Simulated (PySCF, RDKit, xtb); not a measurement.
# Solving AlPH4S, step by step, part 3 of 3

Given the formula AlPH4S and nothing else, which arrangement of the atoms is the most stable in the gas at 298.15 K, and what are its properties?

xtb, the unnamed code and PySCF; isolated molecules. Earlier steps stand in the parts before.

## (12) The ranking

Energies in kcal/mol from c767; G adds the thermal terms to the CCSD(T)/def2-SVP + MP2/def2-TZVPP - MP2/def2-SVP energy. The columns left of the relaxed level are at the tight-binding geometries.

```tsv
label	SMILES	spin	GFN2-xTB	HF/STO-3G	r2SCAN-D4/def2-SVP	B3LYP-D3(BJ)/def2-SVP	HF/def2-SVP	MP2/def2-SVP	CCSD(T)/def2-SVP + MP2/def2-TZVPP - MP2/def2-SVP	G	share at equilibrium	T1
c767	[PH2][AlH][SH]	singlet	0.0	0.0	0.0	0.0	0.0	0.0	0.0	0.0	100.0 %	0.013
c493a	[AlH2-]1[P@H2+][S]1	singlet	-13.5	12.3	13.5	13.1	15.4	13.7	11.7	13.6	< 0.1 %	0.012
c986	[AlH2][S]P	singlet	-7.1	17.1	16.3	15.9	19.0	17.7	14.4	15.2	< 0.1 %	0.013
```

Lowest found: c767, `[PH2][AlH][SH]`, a singlet. Bond lengths: Al1–P2 2.333 Å, Al1–S3 2.196 Å, S3–H4 1.354 Å, Al1–H5 1.581 Å, P2–H6 1.431 Å, P2–H7 1.430 Å. Angles: P2–Al1–S3 117.1°, Al1–P2–H6 93.0°, Al1–P2–H7 94.0°, P2–Al1–H5 123.2°, S3–Al1–H5 119.5°, Al1–S3–H4 94.9°, H6–P2–H7 94.6°.

```xyz
7

Al   -0.5650   -0.2165   -0.8964
P     1.6800   -0.7348   -0.5271
S    -1.2652    1.7464   -0.2046
H    -2.5000    1.6266   -0.7480
H    -1.5467   -1.1505   -1.7116
H     1.3722   -2.0283    0.0024
H     1.7207   -0.0939    0.7501
```

## (13) Density, orbitals and dipole (PBE0/def2-TZVPD)

Input file mol.xyz:

```xyz
7
AlH4PS
Al    -0.565024    -0.216547    -0.896377
P      1.679993    -0.734801    -0.527130
S     -1.265249     1.746397    -0.204598
H     -2.499968     1.626631    -0.748050
H     -1.546727    -1.150534    -1.711599
H      1.372233    -2.028313     0.002354
H      1.720680    -0.093878     0.750137
```

Input file job.py:

```python
# [PH2][AlH][SH]
import pyscf.grad
from pyscf import gto, dft

mol = gto.Mole()
mol.atom = 'mol.xyz'
mol.verbose = 3
mol.max_memory = 3720
mol.basis = 'def2-tzvpd'
mol.charge = 0
mol.build()

ks = dft.RKS(mol)
ks.xc = 'pbe0'
ks = ks.density_fit(auxbasis='def2-universal-jkfit')
ks.max_cycle = 100
ks.conv_tol = 1e-09
ks.grids.level = 3
ks.kernel()
if not ks.converged:
    ks = ks.newton().run(ks.mo_coeff, ks.mo_occ)

etot = ks.e_tot
print('E = %.10f Eh' % etot)
grad = ks.Gradients().kernel()
dip = ks.dip_moment()
pop, q = ks.mulliken_pop()
```

Launch:

```sh
$ OMP_NUM_THREADS=2 python job.py
```

The log of the run:

```text
converged SCF energy = -984.072209821449
E = -984.0722098214 Eh
--------------- DFRKS gradients ---------------
         x                y                z
0 Al    -0.0014123589    -0.0018092295    -0.0012894574
1 P     0.0021779728     0.0010393552    -0.0034565116
2 S     0.0036603241     0.0019557797     0.0024541377
3 H    -0.0047901978     0.0003042375    -0.0018049972
4 H     0.0001322313     0.0001143096    -0.0000459881
5 H    -0.0003599188    -0.0034522847     0.0011301882
6 H     0.0005865212     0.0018543085     0.0030191114
----------------------------------------------
Dipole moment(X, Y, Z, Debye): -0.75974, -0.81054, -0.00782
 ** Mulliken pop  **
pop of  0 Al 1s           2.00246
pop of  0 Al 2s           0.63807
pop of  0 Al 3s           1.33443
pop of  0 Al 4s           0.83473
pop of  0 Al 5s           0.25275
pop of  0 Al 6s          -0.01976
pop of  0 Al 2px          0.98395
pop of  0 Al 2py          0.98124
pop of  0 Al 2pz          0.97368
pop of  0 Al 3px          0.73996
pop of  0 Al 3py          0.73982
pop of  0 Al 3pz          0.73924
pop of  0 Al 4px          0.28627
pop of  0 Al 4py          0.28674
pop of  0 Al 4pz          0.28732
pop of  0 Al 5px          0.42775
pop of  0 Al 5py          0.35989
pop of  0 Al 5pz          0.20688
pop of  0 Al 6px          0.08987
pop of  0 Al 6py          0.07123
pop of  0 Al 6pz          0.07073
pop of  0 Al 3dxy         0.03298
pop of  0 Al 3dyz         0.02117
pop of  0 Al 3dz^2        0.00999
pop of  0 Al 3dxz         0.01838
pop of  0 Al 3dx2-y2      0.03525
pop of  0 Al 4dxy         0.04198
pop of  0 Al 4dyz         0.03133
pop of  0 Al 4dz^2        0.01431
pop of  0 Al 4dxz         0.03315
pop of  0 Al 4dx2-y2      0.04565
pop of  0 Al 5dxy        -0.00090
pop of  0 Al 5dyz         0.00165
pop of  0 Al 5dz^2        0.00020
pop of  0 Al 5dxz         0.00167
pop of  0 Al 5dx2-y2     -0.00120
pop of  0 Al 4f-3         0.00925
pop of  0 Al 4f-2         0.00643
pop of  0 Al 4f-1         0.00540
pop of  0 Al 4f+0         0.00431
pop of  0 Al 4f+1         0.00371
pop of  0 Al 4f+2         0.00561
pop of  0 Al 4f+3         0.00697
pop of  1 P 1s            2.00730
pop of  1 P 2s            0.52022
pop of  1 P 3s            1.44142
pop of  1 P 4s            1.03248
pop of  1 P 5s            0.80556
pop of  1 P 6s            0.05470
pop of  1 P 2px           1.39633
pop of  1 P 2py           1.38886
pop of  1 P 2pz           1.39336
pop of  1 P 3px           0.55338
pop of  1 P 3py           0.55763
pop of  1 P 3pz           0.55531
pop of  1 P 4px           0.26276
pop of  1 P 4py           0.22810
pop of  1 P 4pz           0.24916
pop of  1 P 5px           0.70967
pop of  1 P 5py           0.56354
pop of  1 P 5pz           0.65254
pop of  1 P 6px           0.36158
pop of  1 P 6py           0.21291
pop of  1 P 6pz           0.31060
pop of  1 P 3dxy          0.00372
pop of  1 P 3dyz          0.01532
pop of  1 P 3dz^2         0.01234
pop of  1 P 3dxz          0.00143
pop of  1 P 3dx2-y2       0.01109
pop of  1 P 4dxy          0.00848
pop of  1 P 4dyz          0.02434
pop of  1 P 4dz^2         0.02083
pop of  1 P 4dxz          0.00568
pop of  1 P 4dx2-y2       0.01865
pop of  1 P 5dxy          0.00218
pop of  1 P 5dyz          0.00197
pop of  1 P 5dz^2         0.00226
pop of  1 P 5dxz          0.00198
pop of  1 P 5dx2-y2       0.00284
pop of  1 P 4f-3          0.00075
pop of  1 P 4f-2          0.00019
pop of  1 P 4f-1          0.00177
pop of  1 P 4f+0          0.00112
pop of  1 P 4f+1          0.00008
pop of  1 P 4f+2          0.00102
pop of  1 P 4f+3          0.00059
pop of  2 S 1s            2.01011
pop of  2 S 2s            0.47419
pop of  2 S 3s            1.48433
pop of  2 S 4s            1.08140
pop of  2 S 5s            0.82449
pop of  2 S 6s            0.03482
pop of  2 S 2px           1.38934
pop of  2 S 2py           1.39783
pop of  2 S 2pz           1.39929
pop of  2 S 3px           0.55912
pop of  2 S 3py           0.55424
pop of  2 S 3pz           0.55396
pop of  2 S 4px           0.27985
pop of  2 S 4py           0.32172
pop of  2 S 4pz           0.32767
pop of  2 S 5px           0.69956
pop of  2 S 5py           0.84042
pop of  2 S 5pz           0.87874
pop of  2 S 6px           0.29159
pop of  2 S 6py           0.40635
pop of  2 S 6pz           0.49787
pop of  2 S 7px           0.00513
pop of  2 S 7py           0.00808
pop of  2 S 7pz           0.01561
pop of  2 S 3dxy          0.00175
pop of  2 S 3dyz          0.00185
pop of  2 S 3dz^2         0.00168
pop of  2 S 3dxz          0.00630
pop of  2 S 3dx2-y2       0.00942
pop of  2 S 4dxy          0.00501
pop of  2 S 4dyz          0.00553
pop of  2 S 4dz^2         0.00460
pop of  2 S 4dxz          0.01030
pop of  2 S 4dx2-y2       0.01605
pop of  2 S 5dxy         -0.00050
pop of  2 S 5dyz          0.00257
pop of  2 S 5dz^2        -0.00020
pop of  2 S 5dxz          0.00264
pop of  2 S 5dx2-y2       0.00344
pop of  2 S 4f-3          0.00007
pop of  2 S 4f-2          0.00027
pop of  2 S 4f-1          0.00029
pop of  2 S 4f+0          0.00088
pop of  2 S 4f+1          0.00018
pop of  2 S 4f+2          0.00134
pop of  2 S 4f+3          0.00093
pop of  3 H 1s            0.23131
pop of  3 H 2s            0.46545
pop of  3 H 3s            0.01962
pop of  3 H 2px           0.01144
pop of  3 H 2py           0.00576
pop of  3 H 2pz           0.00735
pop of  3 H 3px          -0.01476
pop of  3 H 3py           0.02317
pop of  3 H 3pz           0.02039
pop of  4 H 1s            0.22984
pop of  4 H 2s            0.53183
pop of  4 H 3s            0.31799
pop of  4 H 2px           0.00182
pop of  4 H 2py           0.00162
pop of  4 H 2pz           0.00120
pop of  4 H 3px           0.00395
pop of  4 H 3py           0.00177
pop of  4 H 3pz           0.00064
pop of  5 H 1s            0.23450
pop of  5 H 2s            0.49674
pop of  5 H 3s            0.10306
pop of  5 H 2px           0.00449
pop of  5 H 2py           0.00741
pop of  5 H 2pz           0.00367
pop of  5 H 3px           0.01895
pop of  5 H 3py          -0.01243
pop of  5 H 3pz           0.00797
pop of  6 H 1s            0.23479
pop of  6 H 2s            0.49722
pop of  6 H 3s            0.09476
pop of  6 H 2px           0.00424
pop of  6 H 2py           0.00332
pop of  6 H 2pz           0.00804
pop of  6 H 3px           0.01771
pop of  6 H 3py           0.00114
pop of  6 H 3pz          -0.00659
 ** Mulliken atomic charges  **
charge of    0Al =      0.38547
charge of    1P =     -0.39602
charge of    2S =     -0.41011
charge of    3H =      0.23028
charge of    4H =     -0.09064
charge of    5H =      0.13564
charge of    6H =      0.14538
```

It took 15 s on 2 threads of Arm Neoverse V2, shared host; peak memory 1.4 GiB.

## (14) Electronic excitations (TD-CAM-B3LYP/def2-SVPD)

An in-house driver calls PySCF's response routines at TD-CAM-B3LYP/def2-SVPD; it has no typed input.

The log of the run:

```text
coarse grid: 7352 points
cycle   1  E = -984.0036553232  dE = -1.188e-01  |g| = 2.614e-01  |ddm| = 2.560e+00
cycle   2  E = -984.0180536848  dE = -1.440e-02  |g| = 2.095e-01  |ddm| = 7.622e-01
cycle   3  E = -984.0327006893  dE = -1.465e-02  |g| = 1.752e-02  |ddm| = 3.524e-01
cycle   4  E = -984.0328725064  dE = -1.718e-04  |g| = 5.770e-03  |ddm| = 4.736e-02
cycle   5  E = -984.0328886538  dE = -1.615e-05  |g| = 1.655e-03  |ddm| = 1.398e-02
cycle   6  E = -984.0328899407  dE = -1.287e-06  |g| = 3.841e-04  |ddm| = 3.852e-03
final grid: 57056 points
cycle   7  E = -984.1393053431  dE = -2.474e-06  |g| = 6.177e-04  |ddm| = 1.233e-02
cycle   8  E = -984.1393054281  dE = -8.498e-08  |g| = 3.534e-04  |ddm| = 2.147e-03
cycle   9  E = -984.1393054726  dE = -4.453e-08  |g| = 6.259e-05  |ddm| = 7.972e-04
cycle  10  E = -984.1393054745  dE = -1.890e-09  |g| = 1.167e-05  |ddm| = 1.424e-04
cycle  11  E = -984.1393054746  dE = -1.185e-10  |g| = 4.543e-06  |ddm| = 3.947e-05
converged SCF energy = -984.1393054746

Static polarisability (au): isotropic 79.606, principal 64.326 75.587 98.904

Singlet excitations
state   eV       nm        f      main configurations
  1   5.1857    239.1   0.03095   H->L 0.89
  2   5.7899    214.1   0.05563   H-1->L 0.88
  3   5.9855    207.1   0.02603   H->L+1 0.46, H->L+4 0.25, H->L+2 0.17
  4   6.1398    201.9   0.00040   H-2->L 0.80, H-1->L+1 0.09
  5   6.1864    200.4   0.03244   H->L+2 0.32, H->L+1 0.20, H-1->L+1 0.16
  6   6.3169    196.3   0.12712   H-1->L+1 0.31, H->L+2 0.22, H->L+1 0.11
  7   6.5534    189.2   0.05230   H-1->L+3 0.33, H->L+3 0.32, H-1->L+1 0.19
  8   6.6995    185.1   0.01010   H-3->L 0.50, H->L+3 0.20, H-1->L+3 0.16

Triplet excitations (Tamm-Dancoff, eV): 4.5343 5.0433 5.4830
```

Wall time 4.5 s (2 threads of Arm Neoverse V2, shared host); peak memory 0.38 GiB.

The roots found:

```tsv
excited state	energy (eV)	strength
1	5.186	0.0309
2	5.790	0.0556
3	5.986	0.0260
4	6.140	0.0004
5	6.186	0.0324
6	6.317	0.1271
7	6.553	0.0523
8	6.699	0.0101
```

## (15) NMR shieldings (GIAO PBE0/pcSseg-1)

An in-house driver calls PySCF's response routines at GIAO PBE0/pcSseg-1; it has no typed input.

The log of the run:

```text
coarse grid: 7352 points
cycle   1  E = -983.9522638030  dE = -6.470e-02  |g| = 2.632e-01  |ddm| = 2.339e+00
cycle   2  E = -983.9489383373  dE =  3.325e-03  |g| = 3.015e-01  |ddm| = 7.510e-01
cycle   3  E = -983.9775045874  dE = -2.857e-02  |g| = 2.457e-02  |ddm| = 4.140e-01
cycle   4  E = -983.9776487016  dE = -1.441e-04  |g| = 8.195e-03  |ddm| = 4.118e-02
cycle   5  E = -983.9776717802  dE = -2.308e-05  |g| = 2.306e-03  |ddm| = 1.492e-02
cycle   6  E = -983.9776732456  dE = -1.465e-06  |g| = 5.014e-04  |ddm| = 3.559e-03
final grid: 57056 points
cycle   7  E = -983.9965394469  dE = -1.007e-05  |g| = 3.504e-03  |ddm| = 1.535e-02
cycle   8  E = -983.9965389755  dE =  4.714e-07  |g| = 3.625e-03  |ddm| = 8.118e-03
cycle   9  E = -983.9965422955  dE = -3.320e-06  |g| = 2.417e-04  |ddm| = 4.497e-03
cycle  10  E = -983.9965423185  dE = -2.302e-08  |g| = 4.924e-05  |ddm| = 4.365e-04
cycle  11  E = -983.9965423193  dE = -7.319e-10  |g| = 1.181e-05  |ddm| = 7.584e-05
converged SCF energy = -983.9965423193

GIAO shielding tensors (ppm)
atom      isotropic    diamagn.    paramagn.     s11        s22        s33       span
  0 Al     275.418     796.360    -520.943    177.500    287.918    360.836    183.336
  1 P      603.175     967.498    -364.323    552.622    622.741    634.162     81.540
  2 S      630.745    1057.918    -427.174    448.446    709.906    733.882    285.436
  3 H       29.227      28.669       0.558     22.952     25.240     39.488     16.537
  4 H       25.676      28.487      -2.811     22.875     23.817     30.335      7.460
  5 H       29.872      29.390       0.482     25.409     26.034     38.173     12.765
  6 H       29.622      30.075      -0.453     24.413     27.424     37.028     12.615
```

Wall time 3 s (2 threads of Arm Neoverse V2, shared host); peak memory 0.32 GiB.

Isotropic shieldings, averaged over atoms that the bond graph makes equivalent (absolute, not shifts):

```tsv
atoms	shielding (ppm)
Al1	275.4
P2	603.2
S3	630.7
H4	29.23
H5	25.68
H6, H7	29.75
```

## (16) The cation at the same geometry (PBE0/def2-TZVPD)

Input file input.py:

```python
from pyscf import gto, dft

mol = gto.M(
    atom='''
Al  -0.565024  -0.216547  -0.896377
P    1.679993  -0.734801  -0.527130
S   -1.265249   1.746397  -0.204598
H   -2.499968   1.626631  -0.748050
H   -1.546727  -1.150534  -1.711599
H    1.372233  -2.028313   0.002354
H    1.720680  -0.093878   0.750137
''',
    charge=1,
    basis='def2-tzvpd',
    spin=1,
    max_memory=3720,
    verbose=3,
)

ks = dft.UKS(mol, xc='pbe0')
ks = ks.density_fit(auxbasis='def2-universal-jkfit')
ks.grids.level = 3
ks.max_cycle = 100
ks.conv_tol = 1e-09
ks.kernel()
if not ks.converged:
    ks = ks.newton().run(ks.mo_coeff, ks.mo_occ)
for _ in range(3):
    mo, _, stable, _ = ks.stability(return_status=True)
    if stable:
        break
    ks.kernel(ks.make_rdm1(mo, ks.mo_occ))

e_tot = ks.e_tot
print('E(%s) = %.9f' % ('PBE0', e_tot))
```

Launch:

```sh
$ OMP_NUM_THREADS=2 python input.py
```

The log of the run:

```text
WARN: HOMO -0.283135096558652 >= LUMO -0.283135096558652

converged SCF energy = -983.728138719746  <S^2> = 0.76600894  2S+1 = 2.0159454
<class 'pyscf.df.df_jk.DFUKS'> wavefunction is stable in the internal stability analysis
E(PBE0) = -983.728138720
```

Run time: 2.7 min. Hardware: 2 threads of Arm Neoverse V2, shared host; peak memory 0.74 GiB.

## (17) The anion at the same geometry (PBE0/def2-TZVPD)

Input file run.py:

```python
from pyscf import gto, dft

mol = gto.M(
    atom='''
Al    -0.565024    -0.216547    -0.896377
P      1.679993    -0.734801    -0.527130
S     -1.265249     1.746397    -0.204598
H     -2.499968     1.626631    -0.748050
H     -1.546727    -1.150534    -1.711599
H      1.372233    -2.028313     0.002354
H      1.720680    -0.093878     0.750137
''',
    verbose=3,
    max_memory=3720,
    charge=-1,
    basis='def2-tzvpd',
    spin=1,
)

mf = dft.UKS(mol)
mf.xc = 'pbe0'
mf = mf.density_fit(auxbasis='def2-universal-jkfit')
mf.grids.level = 3
mf.conv_tol = 1e-09
mf.max_cycle = 100
mf.kernel()
if not mf.converged:
    mf = mf.newton().run(mf.mo_coeff, mf.mo_occ)
for _ in range(3):
    mo, _, stable, _ = mf.stability(return_status=True)
    if stable:
        break
    mf.kernel(mf.make_rdm1(mo, mf.mo_occ))

e_final = mf.e_tot
print('E(%s) = %.9f' % ('PBE0', e_final))
```

Launch:

```sh
$ OMP_NUM_THREADS=2 python run.py
```

The log of the run:

```text
WARN: HOMO -0.0727753751127018 >= LUMO -0.0727753751126983

converged SCF energy = -984.069940287681  <S^2> = 0.75581688  2S+1 = 2.0058084
<class 'pyscf.df.df_jk.DFUKS'> wavefunction is stable in the internal stability analysis
E(PBE0) = -984.069940288
```

Run time: 2.7 min. Hardware: 2 threads of Arm Neoverse V2, shared host; peak memory 0.74 GiB.

## (18) The triplet at the same geometry (PBE0/def2-TZVPD)

mol.xyz is that of step 13.

Input file calc.py:

```python
from pyscf import gto, dft

system = gto.M(
    atom='mol.xyz',
    verbose=3,
    spin=2,
    max_memory=3720,
    basis='def2-tzvpd',
)

mf = dft.UKS(system)
mf.xc = 'pbe0'
mf = mf.density_fit(auxbasis='def2-universal-jkfit')
mf.max_cycle = 100
mf.conv_tol = 1e-09
mf.grids.level = 3
mf.kernel()
if not mf.converged:
    mf = mf.newton().run(mf.mo_coeff, mf.mo_occ)
for _ in range(3):
    mo, _, stable, _ = mf.stability(return_status=True)
    if stable:
        break
    mf.kernel(mf.make_rdm1(mo, mf.mo_occ))

energy = mf.e_tot
print('E(%s) = %.9f' % ('PBE0', energy))
```

Launch:

```sh
$ OMP_NUM_THREADS=2 python calc.py
```

The log of the run:

```text
WARN: HOMO -0.0727753751126983 >= LUMO -0.283135096558652

WARN: HOMO -0.113165140595253 >= LUMO -0.193250415994012

WARN: HOMO -0.113870174188243 >= LUMO -0.225014800301469

WARN: HOMO -0.122487452712267 >= LUMO -0.229861733992831

WARN: HOMO -0.119989802399022 >= LUMO -0.22237965185716

WARN: HOMO -0.121595745695895 >= LUMO -0.219499745587562

WARN: HOMO -0.120999841456022 >= LUMO -0.218616893946155

WARN: HOMO -0.121065406238269 >= LUMO -0.218245356613529

WARN: HOMO -0.121069455859327 >= LUMO -0.218156506523194

WARN: HOMO -0.121093241435688 >= LUMO -0.218014760435192

WARN: HOMO -0.12113910318477 >= LUMO -0.217978138535397

WARN: HOMO -0.121185872091605 >= LUMO -0.217945116628496

WARN: HOMO -0.121215414638371 >= LUMO -0.217898555128311

WARN: HOMO -0.121246609043837 >= LUMO -0.217892008796841

WARN: HOMO -0.121251363784399 >= LUMO -0.217881330687799

WARN: HOMO -0.121262981496901 >= LUMO -0.217871161789038

WARN: HOMO -0.121260622651029 >= LUMO -0.217871511953486

WARN: HOMO -0.121262281601034 >= LUMO -0.217870473157582

WARN: HOMO -0.121262142138946 >= LUMO -0.217870727243834

converged SCF energy = -983.911963959074  <S^2> = 2.0082031  2S+1 = 3.0054638
<class 'pyscf.df.df_jk.DFUKS'> wavefunction is stable in the internal stability analysis
E(PBE0) = -983.911963959
```

Wall time 2.8 min (2 threads of Arm Neoverse V2, shared host); peak memory 0.74 GiB.

## (19) Stability of the closed-shell solution (PBE0/def2-SVP)

Input file input.py:

```python
# [PH2][AlH][SH]
from pyscf import gto, dft

mol = gto.M(
    atom='''
Al    -0.565024    -0.216547    -0.896377
P      1.679993    -0.734801    -0.527130
S     -1.265249     1.746397    -0.204598
H     -2.499968     1.626631    -0.748050
H     -1.546727    -1.150534    -1.711599
H      1.372233    -2.028313     0.002354
H      1.720680    -0.093878     0.750137
''',
    verbose=3,
    basis='def2-svp',
    charge=0,
    max_memory=3720,
)

calc0 = dft.RKS(mol)
calc0.xc = 'pbe0'
calc0 = calc0.density_fit(auxbasis='def2-universal-jkfit')
calc0.grids.level = 3
calc0.max_cycle = 100
calc0.kernel()
if not calc0.converged:
    calc0 = calc0.newton().run(calc0.mo_coeff, calc0.mo_occ)

e_tot = calc0.e_tot
print('E(%s) = %.9f' % ('PBE0', e_tot))
mo_i, mo_e, stable_i, stable_e = calc0.stability(internal=True, external=True, return_status=True)
print('stable: internal', stable_i, 'external', stable_e)
```

Launch:

```sh
$ OMP_NUM_THREADS=2 python input.py
```

The log of the run:

```text
converged SCF energy = -983.728862113261
E(PBE0) = -983.728862113
<class 'pyscf.df.df_jk.DFRKS'> wavefunction is stable in the internal stability analysis
<class 'pyscf.df.df_jk.DFRKS'> wavefunction is stable in the real -> complex stability analysis
<class 'pyscf.df.df_jk.DFRKS'> wavefunction is stable in the RHF/RKS -> UHF/UKS stability analysis
stable: internal True external True
```

Wall time 32 s (2 threads of Arm Neoverse V2, shared host); peak memory 0.45 GiB.

## (20) Summary of results

The summary covers parts 1 to 3.

| quantity | value |
| --- | --- |
| lowest structure found | [PH2][AlH][SH], singlet |
| next finalist | [AlH2-]1[P@H2+][S]1, singlet, 13.6 kcal/mol higher in G |
| share at equilibrium, among the finalists | 100.0 % |
| funnel | 17 starts, 10 minima at GFN2-xTB from these starts (13 with those found later), 10 screening runs, 3 relaxed, 3 ranked |
| lowest excitation (TD-CAM-B3LYP/def2-SVPD) | 5.19 eV (f = 0.031) |
| strongest of the states computed, same level | 6.32 eV (f = 0.127) |
| lowest triplet excitation, same level, Tamm-Dancoff | 4.53 eV |

**Reading.** `[PH2][AlH][SH]` comes out lowest. Among the finalists first place is clear (13.6 kcal/mol); structures outside the list aren't covered. HF/STO-3G, r2SCAN-D4/def2-SVP, B3LYP-D3(BJ)/def2-SVP, HF/def2-SVP and MP2/def2-SVP already put its bonding pattern lowest among the structures in one piece; GFN2-xTB favours the singlet [AlH2-]1[P@H2+][S]1. One minimum inside the window was never screened. Lowest found is not proven lowest: the search is finite, and each finalist counts with one conformer. Patterns outside the rules of the enumeration were met only by chance. The lowest isomer need not be the one that is made and kept in a bottle, which depends on barriers.
